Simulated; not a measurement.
A nudged elastic band was laid between two geometries of BH4N + H2 (8 atoms, charge 0, multiplicity 1).

These are results of RKS PBE0-D4/def2-SVP, not measurements.

* movable images: 5
* climbing image: yes
* spring: 5.0 eV/Å²
* optimiser: quadratic models (default)
* start path: through a guess of the saddle point
* force threshold: 0.03 eV/Å
* iteration limit: 60
* end points: relaxed

Image 0:

```xyz
8
Properties=species:S:1:pos:R:3
B 0.107 -0.848 0.246
N 0.027 -0.211 1.478
H -0.843 -0.074 1.977
H 0.835 0.143 1.974
H 1.190 -0.980 -0.277
H -0.908 -1.251 -0.274
H -0.423 3.264 1.188
H -0.326 2.514 1.090
```

Image 6:

```xyz
8
Properties=species:S:1:pos:R:3
B 0.069 0.240 0.103
N -0.150 0.396 1.716
H -0.445 -0.487 2.135
H 0.713 0.686 2.179
H 0.961 -0.589 -0.027
H -1.009 -0.139 -0.338
H 0.386 1.355 -0.293
H -0.864 1.094 1.926
```

Q: Which bonds break or form, and what moves?

A: Bonds broken: H7–H8. Bonds formed: B1–H7, N2–H8. BH4N + H2 becomes BH6N.

Q: What energy profile does the band end with?

A: The forces met the threshold. The highest image is number 4 of 0 to 6, 1.44 eV above the first end and 1.61 eV above the last; the last end lies 0.17 eV below the first. Neighbouring images differ by up to 1.5 eV, so the band resolves the path poorly. A vibrational analysis at the climbing image gives one clearly imaginary mode, 1286i cm⁻¹: a first-order saddle point. The orbitals stay closed-shell, which can raise the energy where a bond breaks towards radicals; this wasn't checked here.

| image | path coordinate (Å) | energy (eV) | H7–H8 (Å) | B1–H7 (Å) | N2–H8 (Å) |
| --- | --- | --- | --- | --- | --- |
| 0 | 0.00 | 0.00 | 0.76 | 4.25 | 2.78 |
| 1 | 0.94 | 0.01 | 0.76 | 3.80 | 2.84 |
| 2 | 1.88 | 0.03 | 0.76 | 3.16 | 2.82 |
| 3 | 2.82 | 0.28 | 0.76 | 2.23 | 2.29 |
| 4 | 3.75 | 1.44 | 0.99 | 1.38 | 1.40 |
| 5 | 4.86 | -0.06 | 2.25 | 1.23 | 1.02 |
| 6 | 5.97 | -0.17 | 2.56 | 1.22 | 1.02 |

Q: What is the geometry of the highest image?

A: 
```xyz
8
Properties=species:S:1:pos:R:3:forces:R:3
B 0.004 0.096 0.304 0.01 -0.03 -0.01
N -0.061 0.283 1.858 -0.02 0.00 0.01
H -0.877 -0.084 2.331 0.00 0.00 0.00
H 0.791 0.111 2.379 0.01 0.01 -0.01
H 1.105 -0.149 -0.137 0.00 0.00 0.00
H -0.963 -0.435 -0.196 0.00 0.01 0.00
H -0.165 1.413 -0.063 0.00 0.01 0.00
H -0.172 1.320 0.923 0.00 0.01 0.01
```

The band took 18 iterations and roughly 90 core-seconds.

The run took 89 s on 1 thread of AMD EPYC 7R43 64-Core Processor (Zen 3), on a shared host, peak memory 0.11 GiB.
